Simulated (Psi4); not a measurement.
# One shape, several levels: SiHF (SMILES F[SiH])

Aim: a comparison of 4 runs (SVWN5/def2-TZVP, UMP2/6-311+G**, CEPA(1)/def2-SVP, FNO-CCSD(T)/6-31G**) of SiHF. 

The calculation is run with Psi4 1.11.

1 further run of the same task is left out (set aside as unsound or not needed).

## 1. The molecule

The species is SiHF (3 atoms), meant as a singlet with charge 0. As SMILES, `F[SiH]`. The shape is that of a PBE0-D4/def2-TZVP optimisation.

Bond lengths: F1–Si2 1.612 Å, Si2–H3 1.541 Å. Angles: F1–Si2–H3 96.3°.

## 2. Energy and gradient at SVWN5/def2-TZVP (run 1)

Contents of job.py:

```python
import psi4

psi4.set_memory('1600 MB')
psi4.set_num_threads(1)
psi4.core.set_output_file('fhsi.out', False)

molecule = psi4.geometry("""
0 1
F
Si 1 1.612168
H 2 1.540551 1 96.30929
symmetry c1
""")

psi4.set_options({
    'basis': 'def2-TZVP',
    'reference': 'rks',
    'puream': True,
    'e_convergence': 1e-09,
    'd_convergence': 1e-08,
    'scf_type': 'pk',
    'dft_radial_points': 99,
    'dft_spherical_points': 590,
})

result = psi4.gradient("scf", dft_functional={"name": "SVWN5", "x_functionals": {"LDA_X": {}}, "c_functionals": {"LDA_C_VWN": {}}})
print('gradient / Eh bohr^-1')
print(result.np.round(6))
```

On the command line:

```console
$ python job.py
```

fhsi.out:

```text
[...]
  Running in c1 symmetry.
[...]
  Nuclear repulsion =   48.194571950340311
[...]
  Multiplicity = 1
[...]
  Nalpha       = 12
  Nbeta        = 12
[...]
    Number of basis functions: 74
[...]
   @RKS iter   1:  -388.11346404603205   -3.06845e-01   6.54106e-03 ADIIS/DIIS
[...]
   @RKS iter  11:  -388.18884587752825   -6.82121e-13   1.01568e-09 DIIS
[...]
    Orbital Energies [Eh]
    ---------------------
    Doubly Occupied:
       1A    -65.166547     2A    -24.102427     3A     -5.065185
       4A     -3.511437     5A     -3.505576     6A     -3.499372
       7A     -1.088339     8A     -0.496535     9A     -0.404645
      10A     -0.403709    11A     -0.364614    12A     -0.216244
[...]
  @RKS Final Energy:  -388.18884587752825
   => Energetics <=
    Nuclear Repulsion Energy =             48.1945719503403112
    One-Electron Energy =                -636.8146603009266755
    Two-Electron Energy =                 230.2957120892378953
    DFT Exchange-Correlation Energy =     -29.8644696161798144
    Empirical Dispersion Energy =           0.0000000000000000
    VV10 Nonlocal Energy =                  0.0000000000000000
    Total Energy =                       -388.1888458775282515
[...]
  -Total Gradient:
     Atom            X                  Y                   Z
    ------   -----------------  -----------------  -----------------
       1       -0.000743028310    -0.000277103824     0.000000000000
       2        0.004973918778     0.000585893914     0.000000000000
       3       -0.004230589414    -0.000314927097    -0.000000000000
[...]
```

On the terminal:

```text
gradient / Eh bohr^-1
[[-0.000743 -0.000277  0.      ]
 [ 0.004974  0.000586  0.      ]
 [-0.004231 -0.000315 -0.      ]]
```

Run time: 4.2 s. Hardware: 1 thread of Intel Xeon 6975P-C (Granite Rapids), shared host; peak memory 0.36 GiB.

## 3. The energy at UMP2/6-311+G(d,p) (density fitting, density fitting for correlation) (run 2)

Contents of input.json:

```json
{
 "schema_name": "qcschema_input",
 "schema_version": 1,
 "molecule": {
  "schema_name": "qcschema_molecule",
  "schema_version": 2,
  "symbols": ["F", "Si", "H"],
  "geometry": [-2.06017942, 0.04610932, -1.13818204, 0.35300084, 1.18939362, 0.3284344, 1.68639159, -1.35795719, 0.78480326],
  "molecular_charge": 0,
  "molecular_multiplicity": 1
 },
 "driver": "energy",
 "model": {
  "method": "mp2",
  "basis": "6-311+G**"
 },
 "keywords": {
  "reference": "uhf",
  "mp2_type": "df",
  "df_scf_guess": false
 }
}
```

On the command line:

```console
$ psi4 --qcschema input.json -n 1 --memory 1600MB
```

stdout:

```text
[...]
  Running in cs symmetry.
[...]
  Nuclear repulsion =   48.194575458699951
[...]
  Multiplicity = 1
[...]
  Nalpha       = 12
  Nbeta        = 12
[...]
    Number of basis functions: 58
[...]
   @DF-UHF iter   1:  -388.94711391143261   -7.24778e-01   7.44270e-03 DIIS/ADIIS
[...]
   @DF-UHF iter  11:  -388.98365361605983   -3.97904e-13   2.01700e-09 DIIS
[...]
   @S^2 Observed:               -1.598721155E-14
[...]
  @DF-UHF Final Energy:  -388.98365361605983
   => Energetics <=
    Nuclear Repulsion Energy =             48.1945754586999513
    One-Electron Energy =                -636.7506155756157114
    Two-Electron Energy =                 199.5723865008558846
    Total Energy =                       -388.9836536160598257
  UHF NO Occupations:
  HONO-2 :    8 Ap 2.0000000
  HONO-1 :    9 Ap 2.0000000
[...]
 Multipole Moments:
 ------------------------------------------------------------------------------------
     Multipole            Electronic (a.u.)      Nuclear  (a.u.)        Total (a.u.)
 ------------------------------------------------------------------------------------
 L = 1.  Multiply by 2.5417464519 to convert [e a0] to [Debye]
 Dipole X            :         -1.5437719            2.1060013            0.5622294
 Dipole Y            :          0.7860055           -0.6919729            0.0940326
 Dipole Z            :          0.0000000            0.0000000            0.0000000
 Magnitude           :                                                    0.5700387
[...]
```

The result, in JSON:

```text
{
 "driver": "energy",
 "model": {
  "method": "mp2",
  "basis": "6-311+G**"
 },
 "success": true,
 "return_result": -389.4178195911913,
 "properties": {
  "calcinfo_nbasis": 58,
  "calcinfo_nmo": 58,
  "calcinfo_nalpha": 12,
  "calcinfo_nbeta": 12,
  "calcinfo_natom": 3,
  "nuclear_repulsion_energy": 48.19457545869995,
  "return_energy": -389.4178195911913,
  "scf_one_electron_energy": -636.7506155756157,
  "scf_two_electron_energy": 199.57238650085588,
  "scf_dipole_moment": [0.5622294471232638, 0.09403258060007635, 0.0],
  "scf_total_energy": -388.9836536160598,
  "scf_iterations": 11,
  "mp2_same_spin_correlation_energy": -0.1061704868899651,
  "mp2_opposite_spin_correlation_energy": -0.32799548824152314,
  "mp2_singles_energy": -1.2028050752227172e-27,
  "mp2_doubles_energy": -0.43416597513148825,
  "mp2_correlation_energy": -0.43416597513148825,
  "mp2_total_energy": -389.4178195911913
 }
}
```

Run time: 1.5 s. Hardware: 1 thread of Intel Xeon 6975P-C (Granite Rapids), shared host; peak memory 0.2 GiB.

Run 3 isn't shown in full; the table further down has it.

## 4. Energy and forces at FNO-CCSD(T)/6-31G(d,p) (density fitting, density fitting for correlation, Cartesian functions) (run 4)

Contents of fhsi.xyz:

```xyz
3
FHSi
F     -1.090200     0.024400    -0.602300
Si     0.186800     0.629400     0.173800
H      0.892400    -0.718600     0.415300
```

Contents of run.py:

```python
import numpy as np
from ase.calculators.psi4 import Psi4
from ase.io import read

a = read('fhsi.xyz')
calc = Psi4(atoms=a, method='fno-ccsd(t)', basis='6-31G**', memory='1600MB', num_threads=1, charge=0, multiplicity=1, label='calc')
calc.psi4.set_options({'scf_type': 'df', 'freeze_core': True, 'cc_type': 'df', 'r_convergence': 1e-08})
a.calc = calc

forces = a.get_forces()
print(f'energy: {a.get_potential_energy():.6f} eV')
print('forces / eV A^-1')
print(np.round(forces, 5))
```

On the command line:

```console
$ python run.py
```

calc.dat:

```text
[...]
  Running in c1 symmetry.
[...]
  Nuclear repulsion =   48.194575348987868
[...]
  Multiplicity = 1
[...]
  Nalpha       = 12
  Nbeta        = 12
[...]
    Number of basis functions: 39
[...]
   @DF-RHF iter   1:  -388.90261486480620   -7.55125e-01   7.24865e-03 DIIS/ADIIS
[...]
      * MP2 total energy:                  -389.182847066633
[...]
      * CCSD total energy:                 -389.201716287797
[...]
      * CCSD(T) total energy                -389.206993147882
[...]
   @DF-RHF iter  13:  -388.93306909137186    5.68434e-13   4.59678e-11 DIIS
[...]
  @DF-RHF Final Energy:  -388.93306909137186
   => Energetics <=
    Nuclear Repulsion Energy =             48.2043359336890589
    One-Electron Energy =                -636.9231644322820785
    Two-Electron Energy =                 199.7857594072211498
    Total Energy =                       -388.9330690913718627
[...]
 Multipole Moments:
 ------------------------------------------------------------------------------------
     Multipole            Electronic (a.u.)      Nuclear  (a.u.)        Total (a.u.)
 ------------------------------------------------------------------------------------
 L = 1.  Multiply by 2.5417464519 to convert [e a0] to [Debye]
 Dipole X            :         -1.4779183            1.8728427            0.3949244
 Dipole Y            :          0.7554714           -0.6865939            0.0688774
 Dipole Z            :         -0.7361146            0.9629661            0.2268515
 Magnitude           :                                                    0.4606203
[...]
      * MP2 total energy:                  -389.182873841358
[...]
      * CCSD total energy:                 -389.201736756454
[...]
      * CCSD(T) total energy                -389.207032394637
[...]
```

On the terminal:

```text
energy: -10590.862319 eV
forces / eV A^-1
[[-0.48187 -0.1103  -0.27972]
 [ 0.48648 -0.11207  0.25752]
 [-0.00462  0.22237  0.0222 ]]
```

Run time: 9 s. Hardware: 1 thread of Intel Xeon 6975P-C (Granite Rapids), shared host; peak memory 0.22 GiB.

## 5. All runs side by side

```csv
run,level,task,integrals,energy (Eh),HOMO energy (eV),LUMO energy (eV),HOMO–LUMO gap (eV),wall time
1,SVWN5/def2-TZVP,gradient,pk,-388.188846,-5.88,-3.71,2.18,4.2 s
2,"UMP2/6-311+G** (density fitting, density fitting for correlation)",energy,df,-389.417820,-9.65,0.16,9.81,1.5 s
3,CEPA(1)/def2-SVP (density fitting),energy,df,-389.061805,-9.54,0.73,10.27,2.5 s
4,"FNO-CCSD(T)/6-31G** (density fitting, density fitting for correlation, Cartesian functions)",gradient,df,-389.207015,–,–,–,9 s
```

## 6. Summary of results

```
                       quantity          value
            run 4: total energy  -389.20701 Eh
      run 4: correlation energy     -274.0 mEh
          run 4: (T) correction      -5.30 mEh
           run 4: T1 diagnostic          0.017
run 4: largest force on an atom     0.568 eV/Å
```

All runs together took 17 s, the longest 9 s.
